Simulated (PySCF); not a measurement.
Molecule: SMILES O(C)C(C)C, C4H10O.

Atom-mapped SMILES (the numbers label the heavy atoms): `[CH3:1][O:2][CH:3]([CH3:4])[CH3:5]`; H(Xn) means a hydrogen on atom n.

Geometry PBE0-D3(BJ)/def2-SVP throughout; GIAO in PySCF 2.14, gas phase, one conformer, non-relativistic; equivalent atoms averaged; basis pcSseg-1.

(1) How do the absolute shieldings σ depend on the functional? (ppm; last column core-seconds on 1 thread of an Arm Neoverse V1, shared host; the GGAs took longer than the global hybrids here, which isn't the general rule, and the cause wasn't traced)

(2) Which nucleus moves most, in ppm?

Answers

(1) 
| functional | kind | C3 | C1 | C4/C5 | O2 | H(C1) | H(C3) | H(C4)/H(C5) | core-s |
| --- | --- | --- | --- | --- | --- | --- | --- | --- | --- |
| HF | Hartree–Fock | 126.4 | 139.8 | 168.7 | 319.5 | 28.62 | 29.07 | 30.60 | 4.5 |
| LDA | LDA | 100.8 | 121.4 | 158.7 | 278.4 | 27.34 | 27.55 | 29.78 | 13 |
| PBE | GGA | 102.4 | 121.7 | 157.7 | 272.7 | 27.78 | 27.99 | 30.14 | 17 |
| BLYP | GGA | 96.0 | 116.1 | 152.3 | 266.1 | 27.91 | 28.17 | 30.28 | 16 |
| BP86 | GGA | 102.0 | 121.0 | 157.2 | 274.2 | 27.85 | 28.06 | 30.19 | 16 |
| OPBE | GGA | 112.0 | 129.4 | 163.9 | 279.4 | 27.92 | 28.03 | 30.18 | 17 |
| KT2 | GGA | 107.0 | 125.9 | 161.2 | 272.0 | 27.79 | 27.99 | 30.12 | 17 |
| KT3 | GGA | 107.6 | 126.0 | 160.5 | 270.1 | 27.98 | 28.15 | 30.26 | 17 |
| B97-D | GGA | 102.9 | 121.4 | 156.7 | 273.4 | 28.00 | 28.21 | 30.32 | 17 |
| B3LYP | global hybrid | 103.2 | 121.8 | 156.4 | 280.2 | 28.05 | 28.34 | 30.31 | 11 |
| PBE0 | global hybrid | 110.9 | 128.2 | 162.3 | 289.4 | 27.99 | 28.27 | 30.21 | 10 |
| mPW1PW91 | global hybrid | 109.9 | 127.1 | 161.2 | 288.5 | 28.05 | 28.31 | 30.26 | 10 |
| WP04 | global hybrid | 96.0 | 114.5 | 149.5 | 272.6 | 28.44 | 28.58 | 30.50 | 10 |
| B97-2 | global hybrid | 110.4 | 127.5 | 161.4 | 286.4 | 28.10 | 28.34 | 30.31 | 10 |
| BHandHLYP | global hybrid | 112.3 | 129.0 | 161.4 | 296.8 | 28.24 | 28.58 | 30.37 | 11 |
| CAM-B3LYP | range-separated hybrid | 107.9 | 125.6 | 159.7 | 291.5 | 28.01 | 28.34 | 30.25 | 14 |
| wB97X-D | range-separated hybrid | 111.4 | 127.9 | 161.9 | 293.6 | 28.12 | 28.42 | 30.31 | 13 |
| LC-wPBE | range-separated hybrid | 117.4 | 132.7 | 166.4 | 306.0 | 28.10 | 28.40 | 30.26 | 20 |

(2) O2 (ether oxygen): from 266.1 ppm with BLYP to 319.5 ppm with HF. The smallest spread is 0.82 ppm, at H(C4)/H(C5). Proton shifts span only some 12 ppm, so a few tenths of a ppm matter as much there as several ppm in carbon.
